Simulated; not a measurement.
Born–Oppenheimer molecular dynamics of H₃N (4 atoms, charge 0, multiplicity 1). It starts from a relaxed structure.

All numbers below come from RKS B3LYP-D4/def2-SVP.

| Item | Value |
| --- | --- |
| ensemble | NVT, Nosé–Hoover chain |
| time step | 1 fs |
| steps asked | 166 |
| set temperature | 300 K |
| thermostat | time constant 20 fs, chain length 5 |
| masses | H 3.016 u |
| seed | 113972 |

Frames 1 fs apart, positions in Å.

Velocities at 120.0 fs (Å/ps):

```
N -1.10 -1.39 -0.49
H 6.48 -2.92 13.53
H 3.25 6.86 -4.09
H -4.61 2.50 -7.17
```

```xyz
4
Properties=species:S:1:pos:R:3 time_fs=120.0 energy_less_start_eV=0.021 T=243
N -0.071 0.268 0.126
H 0.490 -0.302 0.756
H -0.868 -0.294 -0.148
H 0.430 0.338 -0.755
4
Properties=species:S:1:pos:R:3 time_fs=121.0 energy_less_start_eV=0.032 T=187
N -0.072 0.267 0.126
H 0.497 -0.305 0.769
H -0.865 -0.288 -0.152
H 0.427 0.341 -0.762
4
Properties=species:S:1:pos:R:3 time_fs=122.0 energy_less_start_eV=0.049 T=115
N -0.073 0.266 0.125
H 0.502 -0.308 0.781
H -0.865 -0.283 -0.155
H 0.425 0.344 -0.769
4
Properties=species:S:1:pos:R:3 time_fs=123.0 energy_less_start_eV=0.062 T=58
N -0.073 0.265 0.125
H 0.506 -0.309 0.789
H -0.867 -0.281 -0.157
H 0.424 0.346 -0.774
4
Properties=species:S:1:pos:R:3 time_fs=124.0 energy_less_start_eV=0.067 T=37
N -0.073 0.264 0.125
H 0.508 -0.308 0.794
H -0.872 -0.281 -0.158
H 0.424 0.349 -0.777
4
Properties=species:S:1:pos:R:3 time_fs=125.0 energy_less_start_eV=0.062 T=50
N -0.071 0.264 0.125
H 0.507 -0.306 0.795
H -0.878 -0.283 -0.158
H 0.426 0.352 -0.778
4
Properties=species:S:1:pos:R:3 time_fs=126.0 energy_less_start_eV=0.052 T=84
N -0.070 0.263 0.125
H 0.505 -0.303 0.792
H -0.885 -0.285 -0.157
H 0.428 0.355 -0.777
4
Properties=species:S:1:pos:R:3 time_fs=127.0 energy_less_start_eV=0.040 T=120
N -0.068 0.262 0.125
H 0.500 -0.298 0.787
H -0.892 -0.289 -0.155
H 0.430 0.357 -0.774
4
Properties=species:S:1:pos:R:3 time_fs=128.0 energy_less_start_eV=0.032 T=142
N -0.066 0.261 0.125
H 0.495 -0.293 0.780
H -0.898 -0.292 -0.151
H 0.434 0.359 -0.769
4
Properties=species:S:1:pos:R:3 time_fs=129.0 energy_less_start_eV=0.029 T=144
N -0.065 0.261 0.124
H 0.490 -0.288 0.771
H -0.902 -0.295 -0.146
H 0.438 0.360 -0.762
4
Properties=species:S:1:pos:R:3 time_fs=130.0 energy_less_start_eV=0.029 T=135
N -0.065 0.260 0.123
H 0.485 -0.284 0.763
H -0.905 -0.296 -0.139
H 0.443 0.362 -0.755
4
Properties=species:S:1:pos:R:3 time_fs=131.0 energy_less_start_eV=0.029 T=128
N -0.065 0.259 0.121
H 0.482 -0.282 0.755
H -0.905 -0.297 -0.132
H 0.448 0.363 -0.748
```

Of the whole run (166 fs, mean temperature of the second half 164 K): The conserved energy stayed within 0.98 meV per atom of its start (net change 0.17 meV per atom), so the integration is sound. The mean temperature of the second half is 45 % below the set value. A run of 0.17 ps of so small a system gives no equilibrium averages.

Time of the run: 32 s on 1 thread of Arm Neoverse V2 (shared host), peak memory 0.07 GiB.
